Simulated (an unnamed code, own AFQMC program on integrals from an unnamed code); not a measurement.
**Atomization energy of CH$_{2}$ClNSi, singlet**

```xyz
6

N     0.7192   -2.1966    0.8753
C     0.4158   -1.1527    0.4719
Si   -0.0510    0.5257   -0.1676
Cl   -1.9058    0.3863   -1.0350
H     0.9587    0.9201   -1.1790
H    -0.0949    1.4532    0.9881
```

Connectivity, by distances: N–C–SiH2–Cl.

Atoms in their ground-state spins without spin–orbit coupling (mostly on UHF) minus the molecule (RHF), without zero-point energy. The geometry is a stationary point, not shown to be a minimum.

Basis def2-TZVP. Only valence electrons are correlated. The unnamed code and our own AFQMC program on the same integrals; the CISD trial comes from CCSD amplitudes, and released means the phaseless constraint is let go. Uncertainties: one standard error, sampling alone. The errors of all members are added in quadrature.

No full CI on the walks' own integrals is used here. The released AFQMC energy serves as the reference, which it does only where one determinant dominates, the energy is flat over the last release times and near the phaseless one (40 meV or 2 meV an electron, half that with transition metals). On small molecules, where full CI could be run and the noise was under 10 meV, such values lay within 10 meV of it in 19 cases of 20, a flattering rate, since the rule was set on those same cases; what remains of the bias isn't in the error bar. Each member takes its own surest rung, up to full CI.

Errors are counted within def2-TZVP, not against nature.

Cautions: CH₂ClNSi (singlet): the released value is read at 1.00 1/Eh with a noise of 13 meV, more than in the cases checked (meV from the phaseless value at times in 1/Eh: -17 ± 11 at 0.24, -10 ± 11 at 0.50, -26 ± 13 at 1.00); other spins of the molecule weren't checked.

Reference (AFQMC with the constraint released): 2191.5 ± 1.2 kJ/mol.

```
        level  atomization energy (kJ/mol)  error against released AFQMC (kJ/mol)
           HF                       1580.6                           -610.8 ± 1.2
          MP2                       2264.6                             73.1 ± 1.2
         CCSD                       2139.7                            -51.8 ± 1.2
      CCSD(T)                       2190.7                             -0.7 ± 1.2
ph-AFQMC/CISD                 2191.0 ± 0.8                             -0.4 ± 1.4
```

Correlation beyond CCSD(T) changes it by less than twice the noise. The perturbative (T) step is worth +51.0 kJ/mol.

Released energies are given only where the last usable release times agree within the noise; a slower fall can still hide under it.

Cost (inputs of 6 atoms), wall time on one thread of AMD EPYC 7R13 (Zen 3): CCSD(T)/def2-TZVP in the unnamed code, 4.2 s on one NVIDIA H100 GPU, with one thread. The hosts and some GPUs were shared, so the times are rough. The unnamed code was a development build.
